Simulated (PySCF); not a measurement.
## [CF5]-, singlet: structure and spectrum

These are results of PBE0/[C def2-SVPD, F def2-SVPD], no relativity, density fitting, PySCF, not measurements.

The structure is a saddle point with 1 imaginary mode.

| Item | Value |
| --- | --- |
| Point group | C4v |
| Bond lengths | C–F 1.342 Å, C–F 1.498 Å (×4) |
| Bond angles | F–C–F 87.1° (×4), F–C–F 103.0° (×4), F–C–F 154.1° (×2) |
| Lowest empty level | 5.02 eV |
| Principal quadrupole moments (Buckingham, traceless) about the centre of mass | -2.69, -2.69, 5.37 D Å |
| Dipole moment about the centre of mass | 0.81 D |
| Rotational constants | 0.1362, 0.1362, 0.104 cm⁻¹ |
| Zero-point energy (real modes) | 41.7 kJ/mol |
| Highest occupied level | -3.83 eV |
| Principal polarisabilities | 26.3, 31.9, 31.9 bohr³ |

Harmonic modes (masses in u: C 12.000, F 18.998):
```
symmetry  ω (cm⁻¹)  IR (km/mol, summed over degenerate members)  μ (u)
      b1      214i                                            –  19.00
      b1       290                                          0.0  19.00
       e       427                                         86.0  18.79
       e       564                                          498  17.51
      a1       576                                          0.3  18.54
      b2       646                                          0.0  19.00
      a1       727                                         13.3  18.46
       e       787                                          973  13.36
      a1      1172                                          330  12.98
```

In C4v the vibrations span 2b1 + 3e + 3a1 + b2. The b1, b2 modes carry no infrared intensity, as symmetry demands.

Charges (e); Mulliken and Löwdin values are unreliable with diffuse functions:
```tsv
atom	Mulliken	Löwdin	polar tensor	Mayer order to C1
C1	1.70	0.16	2.41	–
F2	-0.44	-0.13	-0.61	0.75
F3,4,5,6	-0.57	-0.26	-0.70	0.58
```

Mulliken populations on C1: s 2.61, p 1.64, d 0.05.

Outer orbital energies (eV). occupied: -6.54, -5.62, -5.62, -5.60, -5.13, -5.13, -4.96, -3.83; empty: 5.02, 6.39, 6.58, 6.58.

Other isomers or separated fragments may lie lower. The lowest empty level of this anion is unbound, so it and the gap depend on the basis.

The final relaxation and frequency run took of the order of 2.3 core-minutes on a shared host.
